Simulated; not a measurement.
Reaction (formal loss of a carbene): `CCOC(=O)CC` → `CCC(=O)OC` + `[CH2]` (triplet)

Computed with an electronic-structure code on PBE0-D4/def2-TZVP structures; ΔE is electronic, products minus reactants. CBS: MP2 limit from def2 TZ/QZ plus the TZ coupled-cluster correction, frozen cores. This one scheme is used for every species. DFT in def2-TZVPP. B3LYP here is the variant with VWN-RPA as its local correlation; programs differ in this. Triplets are unrestricted, without spin–orbit coupling. One conformer a species, not always the lowest.

`CCOC(=O)CC`:

Cartesian coordinates in Å:
```
C 1.023 2.087 -1.373
C -0.335 1.884 -0.747
O -0.270 0.979 0.362
C -0.338 -0.328 0.072
O -0.460 -0.761 -1.043
C -0.248 -1.158 1.323
C -0.318 -2.646 1.052
H 1.744 2.439 -0.632
H 1.390 1.157 -1.811
H 0.957 2.835 -2.167
H -1.050 1.499 -1.476
H -0.719 2.812 -0.322
H -1.051 -0.831 1.991
H 0.681 -0.883 1.831
H -1.253 -2.911 0.557
H 0.496 -2.964 0.398
H -0.250 -3.208 1.985
```

`CCC(=O)OC`:

```xyz
14

C    -0.492   -2.126   -0.691
C     0.154   -1.164    0.283
C    -0.057    0.277   -0.089
O    -0.678    0.672   -1.039
O     0.544    1.094    0.788
C     0.398    2.484    0.522
H    -0.089   -1.995   -1.696
H    -0.317   -3.158   -0.382
H    -1.568   -1.961   -0.748
H     1.233   -1.329    0.360
H    -0.232   -1.298    1.299
H     0.934    2.998    1.317
H     0.824    2.737   -0.450
H    -0.655    2.769    0.526
```

`[CH2]` (triplet):

```xyz
3

C     0.179    0.174    0.117
H    -0.840    0.521    0.187
H     0.660   -0.695   -0.304
```

| level | ΔE (eV) |
| --- | --- |
| B3LYP | 4.44 |
| MP2/def2-TZVPP | 4.65 |
| SCS-MP2/def2-QZVPP | 4.72 |
| CCSD/CBS(def2) | 4.51 |

(1) What does CCSD(T)/CBS give? (Best estimate.)

Largest T1 diagnostic among the species: 0.013.

Results:

(1) The program gave: +4.63 eV. The listed levels differ from it by -0.19, 0.02, 0.09, -0.12 eV.

In def2-TZVPP, CCSD(T) changes the Hartree–Fock value by +1.42 eV (the triples alone add +0.12 eV) and MP2 changes it by +1.55 eV. From PBE to PBE0 (25 % exact exchange), in def2-TZVPP and without D4, ΔE moves by −0.07 eV.

CCSD(T)/CBS has its own doubt, a few kJ/mol and more with outer-core shells, so smaller differences from it don't rank the levels.

Wall times of runs on species here (3 to 17 atoms): CCSD(T)/def2-QZVPP single point, 5.5 s on 2 threads; CCSD(T)/def2-TZVPP single point (3 runs), 1 to 30 s each on 2 threads, plus one NVIDIA H100 GPU for 2 of the runs; MP2/def2-QZVPP single point (2 runs), 13 to 14 s each on one NVIDIA H100 GPU, with 2 threads; PBE0-D4/def2-TZVP vibrational analysis (2 runs), 1.9 s to 2.1 min each on 2 threads, plus one NVIDIA H100 GPU for one of the runs. The processor was AMD EPYC 7R13 (where recorded). Some hosts and some GPUs were shared with other jobs. The program was a development build.
